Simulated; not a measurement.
Input file for the program: FCI/cc-pV(T+d)Z on SiH, 2S+1 = 2, a point of a bond scan (R = 2.294 Å). Files ending in .json are basis or fitting sets from the Basis Set Exchange.

Input:
```yaml
crystal:
  periodic: [false, false, false]
  atoms:
    - {symbol: Si, position_ang: [-0.00000000, -0.00000000, -0.10197149]}
    - {symbol: H, position_ang: [0.00000000, 0.00000000, 2.19238702]}
basis:
  gaussian:
    orbitals: cc-pV_T+d_Z.json
magnetization: {spin_polarized: false, initial_magnetization: 1}
correlation: {method: fci, electrons: outside_noble_gas}
```

It printed:

```
WARN dft: RAYON_NUM_THREADS=1 ignored (pool sized by the plan → 1); use --threads N
Functional definition: HF
integrals: 0.03 GiB planned
562 factors; integrals over basis functions are off by at most 1.7e-7 eV
mean field: 0.09 GiB planned
mean field evaluation 1: about -7873.3633 eV, gradient 8.2e0 eV
mean field evaluation 2: about -7873.3637 eV, gradient 8.2e0 eV
mean field evaluation 4: about -7873.9959 eV, gradient 8.5e-1 eV
mean field evaluation 8: about -7874.0017 eV, gradient 7.4e-4 eV
mean field evaluation 16: about -7874.0017 eV, gradient 2.4e-6 eV
mean field -7874.00168711 eV, -289.3642248113 hartree, gradient 5.0e-6 eV, S^2 0.750000; 2 other end points of the search recorded, 0 dependent functions left out
mean field evaluation 32: about -7874.1347 eV, gradient 1.2e-1 eV
mean field evaluation 64: about -7874.2199 eV, gradient 1.5e-4 eV
5 core orbitals not correlated
reference -7874.00168711 eV, -289.3642248113 hartree; 3, 2 occupied and 45, 46 virtual orbitals, 562 factors
configuration interaction: 2.14 GiB planned
state -7877.40728865 eV, -289.4893783594 hartree
Total energy: -7877.40728865 eV, -289.4893783594 hartree
```

The run converged.

Cost: very roughly 80 core-seconds.
